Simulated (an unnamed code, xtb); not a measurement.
# Two isomers of C3H2ClNS

Structure I is `Clc1cncs1`, a singlet and structure II is `Clc1cnsc1`, a singlet. Both are isolated molecules in the gas phase, relaxed with r2SCAN-D4/def2-SVP.

I (Å):

```xyz
8

C    -0.2219   -1.0140   -0.0324
C     0.0859   -0.5272   -1.2832
C     1.7548    0.3752   -0.1645
Cl   -1.5383   -2.0160    0.4048
N     1.2030    0.2532   -1.3367
S     0.9454   -0.4666    1.1310
H    -0.4999   -0.7328   -2.1814
H     2.6604    0.9537    0.0380
```

II (Å):

```xyz
8

C    -0.0428   -0.5313   -0.1818
C     0.5800   -1.0020   -1.3758
C     0.7952    0.3075    0.5218
Cl   -1.6398   -0.9674    0.3011
N     1.8051   -0.5705   -1.5942
S     2.2652    0.4378   -0.3482
H     0.1068   -1.6797   -2.0933
H     0.5973    0.8165    1.4653
```

Q: Estimate which is lower in electronic energy at CCSD(T)/def2-SVP + ΔMP2/def2-TZVPP, and by roughly how much.

A: Too close to call at this level: CCSD(T)/def2-SVP + ΔMP2/def2-TZVPP gives E(II) − E(I) = −0.020 eV.

How the difference moves with the method:

```
                             level            geometry  E(II) − E(I) (eV)  departure from the last row (eV)  job, with rough time for the two
                          GFN2-xTB            GFN2-xTB              +0.017                            +0.037                      optimisation
                         HF/STO-3G            GFN2-xTB              +0.129                            +0.149              single point, 0.59 s
      r2SCAN-D4/def2-SVP//GFN2-xTB            GFN2-xTB              +0.155                            +0.174               single point, 3.7 s
                r2SCAN-D4/def2-SVP  r2SCAN-D4/def2-SVP              +0.138                            +0.157                optimisation, 32 s
                       HF/def2-SVP  r2SCAN-D4/def2-SVP              +0.173                            +0.193           part of the CCSD(T) run
                      MP2/def2-SVP  r2SCAN-D4/def2-SVP              +0.131                            +0.150           part of the CCSD(T) run
                  CCSD(T)/def2-SVP  r2SCAN-D4/def2-SVP              +0.145                            +0.165                      single point
CCSD(T)/def2-SVP + ΔMP2/def2-TZVPP  r2SCAN-D4/def2-SVP              −0.020                                                  single point, 31 s
```

As drawn, II has 1 C∷C, 1 N∷S in place of 1 C∷N, 1 C∷S (∷ is an aromatic bond).

The largest departure from CCSD(T)/def2-SVP + ΔMP2/def2-TZVPP is that of HF/def2-SVP, 0.193 eV. The last row adds to CCSD(T) the change of the MP2 difference between the two basis sets, here −0.165 eV, a large step that makes the value less sure.

With harmonic frequencies from r2SCAN-D4/def2-SVP (ideal gas, rigid rotor, one conformer each, 298.15 K, 1 atm): the zero-point term adds −0.007 eV; ΔH is −0.027 and ΔG −0.026 eV.

The correlated steps freeze 14 core orbitals. Run with the unnamed code, xtb 6.7.1; the last row on 2 threads of Intel(R) Xeon(R) Processor @ 2.70GHz on a shared host.
